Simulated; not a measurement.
Conformers of C4H8O, SMILES `CC(C)C=O`, each relaxed with PBE0-D4/def2-TZVP. CBS adds the triple-zeta coupled-cluster correction to the MP2 limit.

Not all of them had a frequency check.

Conformer A:

```xyz
13

C    -1.384    0.027   -0.182
C     0.008   -0.135    0.420
C     0.892    1.068    0.108
C     0.647   -1.373   -0.147
O     1.002   -2.328    0.486
H    -2.031   -0.816    0.071
H    -1.333    0.102   -1.272
H    -1.854    0.940    0.191
H    -0.064   -0.277    1.501
H     0.430    1.984    0.483
H     1.030    1.185   -0.971
H     1.878    0.972    0.568
H     0.778   -1.349   -1.255
```

Conformer B:

Cartesian coordinates in Å:
```
C 0.520 -0.840 0.985
C 0.208 0.328 0.051
C 0.179 -0.071 -1.410
C -1.074 0.982 0.493
O -2.028 1.183 -0.207
H 1.507 -1.251 0.766
H 0.509 -0.533 2.034
H -0.213 -1.641 0.859
H 0.982 1.094 0.213
H -0.590 -0.826 -1.587
H -0.051 0.783 -2.049
H 1.142 -0.485 -1.714
H -1.091 1.278 1.567
```

Task: Which is lowest in electronic energy at CCSD(T)/CBS (frozen core, def2 sets), and by how much? (An estimate is asked.)

Result: the program gave: B; A lies 1.9 kJ/mol higher. Gaps under about 2 kJ/mol don't settle the order.

Task: Give the energies relative to B (kJ/mol) with PBE-D4/def2-TZVPP, r2SCAN-D4/def2-TZVPP, PBE0-D4/def2-TZVPP, B3LYP/def2-TZVPP, HF/def2-QZVPP, HF/CBS(def2), MP2/CBS(def2). (An estimate is asked.)

Result: The calculation gave: 
```json
{"level": "PBE-D4/def2-TZVPP", "A": "2.4"}
{"level": "r2SCAN-D4/def2-TZVPP", "A": "2.9"}
{"level": "PBE0-D4/def2-TZVPP", "A": "2.5"}
{"level": "B3LYP/def2-TZVPP", "A": "1.9"}
{"level": "HF/def2-QZVPP", "A": "1.4"}
{"level": "HF/CBS(def2)", "A": "1.3"}
{"level": "MP2/CBS(def2)", "A": "1.7"}
```

B3LYP here is the variant with VWN-RPA as its local correlation; programs differ in this.

Wall-clock times of runs on species here (13 atoms): PBE-D4/def2-TZVPP single point (2 runs), 1.8 to 2 s each; PBE0-D4/def2-TZVPP single point (2 runs), 1.9 to 2.1 s each; r2SCAN-D4/def2-TZVPP single point (2 runs), 2.6 to 3.3 s each; PBE0-D4/def2-TZVP relaxation (2 runs), 15 to 29 s each; CCSD(T)/def2-TZVPP single point (2 runs), 56 s to 1.7 min each; PBE0-D4/def2-TZVP vibrational analysis, 2.2 min. They ran on 4 threads of Intel Xeon 6975P-C or Intel Xeon Platinum 8375C. The hosts were shared with other jobs. The program was a development build.
